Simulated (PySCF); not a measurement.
Atomic charges against the basis set

Compound: C4H6O.
Structure used (PBE0-D3(BJ)/def2-SVP), in Å, numbered top down from 1:
```
atom  x, y, z in Å
C1     1.6879    0.0587   -0.4076
O2     0.6537   -0.7287    0.0981
C3    -0.6049   -0.3252   -0.3349
C4    -1.7531   -0.5522    0.5601
C5    -1.3794    0.6908    0.4310
H6     1.7004    0.0712   -1.5157
H7     1.6221    1.1090   -0.0598
H8     2.6398   -0.3643   -0.0565
H9    -0.7056   -0.4025   -1.4337
H10   -2.4086   -1.2938    1.0117
H11   -1.5073    1.7364    0.7022
```

PBE0 throughout (PySCF), one geometry, spherical d and f functions. One conformer (not necessarily the lowest) at the PBE0-D3(BJ)/def2-SVP geometry, without solvent, vibrations or thermal averaging. Atoms taken as equivalent share a column and are averaged.

Mulliken charges (e):

| basis | functions | C1 | O2 | C3 | C4/C5 | H6/H7/H8 | H9 | H10/H11 |
| --- | --- | --- | --- | --- | --- | --- | --- | --- |
| STO-3G | 31 | -0.127 | -0.217 | +0.031 | -0.101 | +0.076 | +0.066 | +0.110 |
| 6-31G | 57 | -0.229 | -0.502 | -0.005 | -0.140 | +0.159 | +0.153 | +0.192 |
| pcSseg-0 | 57 | -0.295 | -0.658 | -0.010 | -0.212 | +0.213 | +0.226 | +0.262 |
| 6-31G* | 82 | -0.260 | -0.463 | +0.061 | -0.164 | +0.160 | +0.144 | +0.183 |
| def2-SVP | 100 | +0.128 | -0.383 | +0.130 | -0.046 | +0.028 | +0.035 | +0.049 |
| cc-pVDZ | 100 | +0.067 | -0.304 | +0.137 | -0.027 | +0.030 | +0.019 | +0.022 |
| pcSseg-1 | 115 | -0.038 | -0.477 | +0.108 | -0.092 | +0.097 | +0.102 | +0.099 |
| aug-cc-pVDZ | 169 | +0.665 | -0.655 | +0.915 | +0.334 | -0.150 | -0.401 | -0.372 |
| 6-311+G(2d,p) | 171 | -0.240 | -0.291 | +0.092 | -0.157 | +0.133 | +0.099 | +0.128 |
| def2-TZVP | 191 | -0.218 | -0.269 | +0.006 | -0.133 | +0.113 | +0.083 | +0.162 |
| cc-pVTZ | 234 | -0.105 | -0.257 | +0.115 | -0.146 | +0.070 | +0.064 | +0.131 |
| IGLO-III | 235 | -0.205 | -0.311 | +0.099 | -0.096 | +0.111 | +0.055 | +0.110 |

IAO charges (e):

```tsv
basis	functions	C1	O2	C3	C4/C5	H6/H7/H8	H9	H10/H11
STO-3G	31	-0.260	-0.223	-0.018	-0.134	+0.123	+0.100	+0.150
6-31G	57	-0.237	-0.371	+0.041	-0.153	+0.138	+0.113	+0.174
pcSseg-0	57	-0.217	-0.368	+0.038	-0.151	+0.132	+0.112	+0.170
6-31G*	82	-0.195	-0.388	+0.078	-0.153	+0.126	+0.099	+0.167
def2-SVP	100	-0.185	-0.385	+0.078	-0.150	+0.123	+0.096	+0.164
cc-pVDZ	100	-0.194	-0.384	+0.077	-0.155	+0.125	+0.099	+0.168
pcSseg-1	115	-0.193	-0.394	+0.075	-0.155	+0.127	+0.102	+0.169
aug-cc-pVDZ	169	-0.201	-0.402	+0.075	-0.158	+0.131	+0.105	+0.173
6-311+G(2d,p)	171	-0.203	-0.403	+0.073	-0.157	+0.131	+0.106	+0.173
def2-TZVP	191	-0.201	-0.401	+0.076	-0.158	+0.130	+0.105	+0.173
cc-pVTZ	234	-0.202	-0.398	+0.076	-0.159	+0.130	+0.105	+0.173
IGLO-III	235	-0.203	-0.403	+0.074	-0.158	+0.132	+0.106	+0.174
```

Hirshfeld charges (e):

| basis | functions | C1 | O2 | C3 | C4/C5 | H6/H7/H8 | H9 | H10/H11 |
| --- | --- | --- | --- | --- | --- | --- | --- | --- |
| STO-3G | 31 | +0.033 | -0.153 | +0.053 | -0.046 | +0.012 | +0.004 | +0.060 |
| 6-31G | 57 | -0.026 | -0.181 | +0.022 | -0.050 | +0.034 | +0.024 | +0.079 |
| pcSseg-0 | 57 | -0.035 | -0.161 | +0.020 | -0.046 | +0.033 | +0.019 | +0.075 |
| 6-31G* | 82 | -0.029 | -0.166 | +0.019 | -0.051 | +0.032 | +0.024 | +0.078 |
| def2-SVP | 100 | -0.043 | -0.149 | +0.014 | -0.049 | +0.034 | +0.022 | +0.075 |
| cc-pVDZ | 100 | -0.043 | -0.141 | +0.013 | -0.050 | +0.032 | +0.022 | +0.075 |
| pcSseg-1 | 115 | -0.044 | -0.158 | +0.013 | -0.049 | +0.036 | +0.026 | +0.076 |
| aug-cc-pVDZ | 169 | -0.051 | -0.159 | +0.005 | -0.053 | +0.039 | +0.032 | +0.081 |
| 6-311+G(2d,p) | 171 | -0.044 | -0.163 | +0.005 | -0.052 | +0.038 | +0.032 | +0.081 |
| def2-TZVP | 191 | -0.048 | -0.157 | +0.007 | -0.052 | +0.038 | +0.031 | +0.080 |
| cc-pVTZ | 234 | -0.049 | -0.152 | +0.009 | -0.052 | +0.037 | +0.029 | +0.079 |
| IGLO-III | 235 | -0.052 | -0.158 | +0.005 | -0.052 | +0.039 | +0.032 | +0.080 |

ESP-fitted charges (e):

```
        basis  functions      C1      O2      C3   C4/C5  H6/H7/H8      H9  H10/H11
       STO-3G         31  -0.304  -0.132  -0.001  -0.135    +0.113  +0.084   +0.141
        6-31G         57  -0.141  -0.316  +0.046  -0.180    +0.097  +0.097   +0.191
     pcSseg-0         57  -0.240  -0.273  -0.028  -0.186    +0.125  +0.131   +0.204
       6-31G*         82  -0.227  -0.227  +0.054  -0.194    +0.106  +0.084   +0.193
     def2-SVP        100  -0.166  -0.242  +0.068  -0.196    +0.091  +0.077   +0.190
      cc-pVDZ        100  -0.189  -0.222  +0.075  -0.197    +0.093  +0.071   +0.189
     pcSseg-1        115  -0.189  -0.258  +0.073  -0.205    +0.101  +0.083   +0.199
  aug-cc-pVDZ        169  -0.286  -0.202  +0.051  -0.215    +0.119  +0.097   +0.207
6-311+G(2d,p)        171  -0.310  -0.205  +0.050  -0.220    +0.127  +0.100   +0.212
    def2-TZVP        191  -0.281  -0.199  +0.052  -0.217    +0.117  +0.095   +0.208
      cc-pVTZ        234  -0.272  -0.197  +0.053  -0.211    +0.114  +0.090   +0.203
     IGLO-III        235  -0.280  -0.209  +0.060  -0.216    +0.118  +0.093   +0.207
```

Some averages cover members that differ in this geometry, most widely: C4/C5, Mulliken in aug-cc-pVDZ +0.192 to +0.476; H6/H7/H8, Mulliken in aug-cc-pVDZ -0.293 to -0.054; C4/C5, ESP-fitted in STO-3G -0.208 to -0.061; C4/C5, ESP-fitted in aug-cc-pVDZ -0.259 to -0.172 e.

Task: Which scheme is steadiest as the basis changes?

Result: Largest range over the bases for any column: Hirshfeld 0.08 e, IAO 0.18 e, ESP-fitted 0.18 e, Mulliken 0.96 e. Hirshfeld charges move least and Mulliken charges most, counted in e. Without the minimal STO-3G basis the ranges are Hirshfeld 0.04, IAO 0.05, ESP-fitted 0.17, Mulliken 0.96 e.

Task: How much do the charges still move between the two largest bases, cc-pVTZ and IGLO-III?

Result: At most, over all atoms: Mulliken 0.100 e, IAO 0.005 e, Hirshfeld 0.006 e, ESP-fitted 0.012 e.

Task: What do the same runs give for the total energy, the frontier levels and the dipole moment?

Result: 
```
        basis  energy (Eh)  HOMO (eV)  LUMO (eV)  μ (D)
       STO-3G    -227.9552      -3.98       3.22   1.13
        6-31G    -230.7903      -6.93       0.34   1.60
     pcSseg-0    -230.3191      -7.08       0.00   1.63
       6-31G*    -230.8681      -6.92       0.45   1.29
     def2-SVP    -230.7068      -7.09       0.12   1.27
      cc-pVDZ    -230.8865      -7.00       0.22   1.19
     pcSseg-1    -230.8483      -7.18       0.00   1.33
  aug-cc-pVDZ    -230.9024      -7.23      -0.21   1.27
6-311+G(2d,p)    -230.9409      -7.25      -0.21   1.31
    def2-TZVP    -230.9619      -7.22      -0.08   1.24
      cc-pVTZ    -230.9552      -7.18       0.00   1.21
     IGLO-III    -230.9656      -7.24      -0.18   1.27
```

The dipole is fixed by the density alone, so its range of 0.50 D shows that the density itself changes with the basis, not only its division among atoms.

Timing: 11 timed runs behind this (inputs of 11 atoms) took 1.9 to 20 s of wall time each (median 8.2 s), on one thread (processor not recorded). Of these: PBE0/STO-3G NMR shielding, 1.9 s; PBE0/6-31G NMR shielding, 4 s; PBE0/def2-SVP NMR shielding, 6.4 s; PBE0/aug-cc-pVDZ NMR shielding, 13 s; PBE0/def2-TZVP NMR shielding, 18 s; PBE0/cc-pVTZ NMR shielding, 20 s. The times give a sense of scale, and aren't a controlled comparison.
